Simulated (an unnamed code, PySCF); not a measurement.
System: methane, CH$_{4}$, net charge 0, singlet state. SMILES: C
Geometry: optimised at B3LYP-D3(BJ)/def2-TZVP (unnamed code).

HF/6-31G* beside other levels, property by property. Conventions: frozen cores in correlated levels; UHF or UKS for open shells; each state is the SCF solution reached for its charge and spin; dispersion terms only where a functional's name holds one; non-relativistic; atomisation electronic, to ground-state atoms; spin-orbit terms left out; six Cartesian d functions in 6-31G* and its kin unless marked 5d. CBS(X,Y): correlation extrapolated as X^-3; Hartree-Fock from the larger set. The bracket is a focal-point correction in the basis named. Ab initio and DFT rows: single points at B3LYP-D3(BJ) geometries (unnamed code), with unscaled harmonic terms from B3LYP/6-31G* at its own minima, enthalpies of formation by atomisation with measured atoms. Anions and Rydberg states (methane's lowest vertical triplet is one) need diffuse functions, which STO-3G, LANL2DZ, def2-SVP, cc-pVDZ and Pople sets without + lack. Levels can end on unlike triplets.

Measured values: Active Thermochemical Tables 1.112 (ions: stationary electron), as tabulated in the package chemicals; they hold spin-orbit and core effects, anharmonicity. Coupled cluster (unnamed code) is a level with limits of its own, used here on species with T1 under 0.025 (0.045 for open shells) and stable references: (a) RI-MP2/CBS(aug-cc-pVTZ,aug-cc-pVQZ)+[CCSD(T)-MP2]/aug-cc-pVTZ; (b) CCSD(T)/CBS(def2-TZVPPD,def2-QZVPPD).

```csv
property,HF/6-31G* (unnamed code),B3LYP/6-31G* (unnamed code),M06-2X/6-31G* (5d) (PySCF),MP2/6-31G* (unnamed code),to compare with
vertical ionisation energy to the doublet (eV),13.38,14.14,14.28,14.04,14.42 coupled cluster (b)
enthalpy of formation at 298 K (kcal/mol),75.9,-18.1,-15.8,22.3,-17.8 measured
atomisation energy (kcal/mol),327.1,421.0,418.8,380.7,419.5 coupled cluster (b)
"C-H bond dissociation enthalpy at 298 K, to [CH3] (CH3) + H atom (kcal/mol)",78.5,104.8,105.7,95.9,104.9 measured
"vertical triplet-singlet gap, E(triplet) - E(singlet) (eV)",11.48,11.77,12.13,11.95,10.27 coupled cluster (a)
```

As the rows show:
- vertical ionisation energy to the doublet: HF/6-31G* lies 1.04 eV below coupled cluster.
- enthalpy of formation at 298 K: HF/6-31G* lies 93.7 kcal/mol above the measured value.
- atomisation energy: HF/6-31G* lies 92.4 kcal/mol below coupled cluster.
- C-H bond dissociation enthalpy at 298 K, to [CH3] (CH3) + H atom: HF/6-31G* lies 26.4 kcal/mol below the measured value.
- vertical triplet-singlet gap, E(triplet) - E(singlet): HF/6-31G* lies 1.21 eV above coupled cluster.

The properties are those with a value to compare with, at most eight drawn at random. No case is left out for the size of its miss. Left out are saddle points of the reference geometry, anions that the best level run finds unbound, excited spin states, species near biochemistry, cases with under five habitual levels, runs that failed or whose electronic state is in doubt, and table entries that another table contradicts.
